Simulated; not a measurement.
Input file for the program: U-PBE0/def2-TZVPP on SO2 (SMILES O=S=O), 2S+1 = 3, a spin state set in the input, which need not be the lowest, at the other state's geometry.

Input:
```yaml
crystal:
  periodic: [false, false, false]
  atoms:
    - {symbol: O, position_ang: [-1.23050770, -0.39238009, 0.00000000]}
    - {symbol: S, position_ang: [-0.00788686, 0.36567011, 0.00000000]}
    - {symbol: O, position_ang: [1.24628141, -0.33896014, 0.00000000]}
basis:
  gaussian:
    orbitals: def2-TZVPP
hamiltonian:
  xc: {name: PBE0}
magnetization: {spin_polarized: true, initial_magnetization: 2}
```

The log:

```
WARN dft: RAYON_NUM_THREADS=1 ignored (pool sized by the plan → 1); use --threads N
Functional definition: PBE0
integrals: 0.03 GiB planned
617 factors; their error is unknown
mean field: 0.35 GiB planned
mean field evaluation 1: about -14914.0367 eV, gradient 4.2e1 eV
mean field evaluation 2: about -14897.1854 eV, gradient 8.1e1 eV
mean field evaluation 4: about -14919.9451 eV, gradient 1.7e0 eV
mean field evaluation 8: about -14919.9822 eV, gradient 3.4e-2 eV
mean field evaluation 16: about -14919.9822 eV, gradient 9.5e-6 eV
mean field -14919.98218461 eV, -548.2992321573 hartree, gradient 9.5e-6 eV, S^2 2.014055; 2 other end points of the search recorded, 0 dependent functions left out
reference -14919.98220125 eV, -548.2992327687 hartree; 17, 15 occupied and 87, 89 virtual orbitals, 617 factors
Total energy: -14919.98220125 eV, -548.2992327687 hartree
```

Self-consistency was reached.

Cost: about 1.9 core-seconds (a rough figure).
